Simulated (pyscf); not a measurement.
## Addition across a multiple bond or ene-type step: HGa=AsH + SiH₄ -> H₃Si–AsH–GaH₂

Gas phase, singlet surface, charge 0. Bonds broken: Si5–H6. Bonds formed: As1–Si5, Ga2–H6. Optimised with ωB97X-D3(BJ)/def2-SVP in PySCF.

Transition state (Å):

```xyz
9

As     0.1187     2.2895    -0.2948
Ga     0.4229     0.1897    -1.0604
H      0.8709     1.8923     0.9720
H      0.1970    -0.9565    -2.0793
Si    -0.9206    -0.1275     1.2219
H      0.5201    -0.5902     0.5151
H     -1.8838    -0.8306     0.3284
H     -0.5180    -1.0297     2.3496
H     -1.5844     1.0276     1.8772
```

One imaginary mode, 363i cm⁻¹; descent along it reached the two sides named, in the forms told below.

```tsv
bond	change	reactant side (Å)	saddle	product side
Si5–H6	breaks	1.506	1.670	4.5
As1–Si5	forms	4.2	3.0	2.346
Ga2–H6	forms	2.293	1.761	1.565
```

Electronic energies relative to the separated reactants (kJ/mol):

| level | barrier | reaction energy | reverse barrier |
|---|---|---|---|
| ωB97X-D3(BJ)/def2-TZVP | 36.2 | -158.8 | 195.0 |
| PBE/def2-TZVP | 39.1 | -113.7 | 152.8 |
| r²SCAN/def2-TZVP | 36.6 | -129.0 | 165.6 |
| B3LYP-D3(BJ)/def2-TZVP | 55.3 | -110.4 | 165.7 |
| PBE0-D3(BJ)/def2-TZVP | 33.5 | -136.3 | 169.9 |
| M06-2X/def2-TZVP | 51.4 | -120.0 | 171.4 |
| ωB97M-D3(BJ)/def2-TZVP | 54.5 | -124.5 | 178.9 |
| HF/def2-TZVP | 118.5 | -94.9 | 213.4 |

With ωB97M-D3(BJ)/def2-TZVP energies and thermal terms (ideal gas, 1 atm, RRHO with modes under 100 cm⁻¹ raised to 100, one conformer, R ln 2 for rigid chiral ones), in kJ/mol:

```json
[
 {"T (K)": "298", "ΔH‡": "58.3", "ΔG‡": "102.7", "ΔH": "-118.9", "ΔG": "-77.1"},
 {"T (K)": "600", "ΔH‡": "58.9", "ΔG‡": "147.7", "ΔH": "-115.3", "ΔG": "-35.9"},
 {"T (K)": "900", "ΔH‡": "61.0", "ΔG‡": "191.7", "ΔH": "-110.5", "ΔG": "+2.7"},
 {"T (K)": "1200", "ΔH‡": "63.5", "ΔG‡": "234.9", "ΔH": "-105.4", "ΔG": "+39.7"}
]
```

On the reactant side the descent ends in a complex, 20.9 kJ/mol under the separated species and 57.1 kJ/mol under the saddle at ωB97X-D3(BJ)/def2-TZVP. At the saddle there is also a short Ga–Si contact. The separately optimised minimum of H₃Si–AsH–GaH₂, used for the reaction energies, has a short Ga–Si contact too. HGa=AsH lies 51.3 kJ/mol over its isomer Ga–AsH₂ [singlet], and others may lie lower still (electronic energy, ωB97M-D3(BJ)). One saddle was located; it need not be the lowest between these sides. Elements up to Kr have no core potential and no relativistic terms here.
